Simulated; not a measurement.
# SiH2O (singlet): trial inputs and their diagnosis

2 inputs are run for SiH2O (singlet) as typed; the log has to tell whether the result can be used and what must change.

The runs use an electronic-structure code, Gaussian basis; the settings change from run to run.

23 further runs of the same task are left out: 8 for a known fault of the program, 7 that didn't finish, 8 set aside as unsound or not needed.

## 1. What is computed

The geometry is a PBE0/def2-TZVP stationary point (not a proven minimum).

4 atoms, charge 0, spin multiplicity 1.

Atoms are counted from 1 here; the program's logs count them from 0.

Bond lengths: Si1–O2 1.516 Å, Si1–H3 1.486 Å, Si1–H4 1.486 Å. Angles: O2–Si1–H3 124.0°, O2–Si1–H4 124.0°, H3–Si1–H4 111.9°.

## 2. Try 1

File in.yaml:

```yaml
crystal:
  periodic: [false, false, false]
  atoms:
    - {symbol: Si, position_ang: [0.000000, 0.000000, 0.489694]}
    - {symbol: O, position_ang: [0.000000, 0.000000, -1.026105]}
    - {symbol: H, position_ang: [0.000000, 1.230909, 1.321383]}
    - {symbol: H, position_ang: [0.000000, -1.230909, 1.321383]}
basis:
  gaussian: {orbitals: cc-pVDZ}
magnetization: {spin_polarized: false}
correlation: {method: sc_nevpt2, electrons: all}
scf: {lower_state_search: off}
```

Run with:

```bash
dft run in.yaml --threads 1 --pin off --events-out ev --progress --plain --max-ram 2393MiB
```

Output:

```text
Error: this correlation method needs an active space: name one as the reference
```

Run time: 0.03 s. Hardware: 1 thread of Intel Xeon Platinum 8259CL at 2.50GHz, shared host.

What is wrong: The run was refused. This method needs an active space and has none. To mend it, add an active_space block.

## 3. Try 2

File in.yaml:

```yaml
crystal:
  periodic: [false, false, false]
  atoms:
    - {symbol: Si, position_ang: [0.000000, 0.000000, 0.489694]}
    - {symbol: O, position_ang: [0.000000, 0.000000, -1.026105]}
    - {symbol: H, position_ang: [0.000000, 1.230909, 1.321383]}
    - {symbol: H, position_ang: [0.000000, -1.230909, 1.321383]}
basis:
  gaussian: {orbitals: STO-3G, point_charges: [{charge: 0.50, position_ang: [4.150, -0.592, -0.624]}]}
correlation: {method: fic_mrcisd_q, electrons: all, active_space: {window: {electrons: 2, orbitals: 2}, places: [1, 2]}}
```

Launched as before.

Output:

```text
Error: invalid value for `correlation.active_space`: name one of window, places and ras
```

Wall time 0.03 s (1 thread of Intel Xeon Platinum 8259CL at 2.50GHz, shared host).

Diagnosis: The run was refused. The active space is defined twice. To mend it, keep one definition.

## 4. Summary

```tsv
try	level	ended	cause	time
1	'sc_nevpt2'/cc-pVDZ	refused	this method needs an active space and has none	0.03 s
2	MRCISD+Q(2,2)/STO-3G	refused	the active space is defined twice	0.03 s
```

2 refused.
